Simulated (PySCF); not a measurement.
Geometries of 2 isomers of C4H2N2, from PBE0-D3(BJ)/def2-SVP geometry optimisation, gas phase in PySCF. One conformer each, no zero-point energy, no frequencies.

Problem. Which is lower in electronic energy at this level?
A.
```xyz
8
angstrom
C     -0.130   -1.164    0.369
C      0.012    0.112   -0.037
C      1.307    0.725   -0.144
N      2.355    1.211   -0.227
C     -1.122    0.923   -0.381
N     -2.043    1.570   -0.654
H      0.744   -1.763    0.627
H     -1.122   -1.614    0.445
```
B.
```xyz
8
angstrom
N      3.812   -0.044    0.445
C      2.665   -0.061    0.256
C      1.311   -0.080    0.028
C      0.109   -0.098   -0.165
C     -1.293   -0.109   -0.470
N     -2.167   -0.234    0.445
H     -1.523   -0.001   -1.546
H     -3.105   -0.218    0.033
```

Solution. A. That is `C=C(C#N)C#N`, 26.7 kcal/mol below the other.

| SMILES | atoms numbered as above | E (Eh) | relative (kcal/mol) | relative (kJ/mol) | dipole (D) |
| --- | --- | --- | --- | --- | --- |
| C=C(C#N)C#N | [CH2:1]=[C:2]([C:3]#[N:4])[C:5]#[N:6] | -262.55624 | 0.0 | 0.0 | 4.22 |
| [H]/N=C/C#CC#N | [H]/[N:6]=[CH:5]/[C:4]#[C:3][C:2]#[N:1] | -262.51367 | 26.7 | 111.8 | 4.73 |

As drawn, the lower has a C=C bond outside aromatic rings, which the higher lacks; the higher has a C≡C bond, a C=N bond and an N–H bond, which the lower lacks.

Run times: of two timed runs behind this (PBE0-D3(BJ)/def2-SVP geometry optimisation; inputs of 8 atoms), the shorter took 12 s of wall time and the longer 20 s, on one thread (processor not recorded).
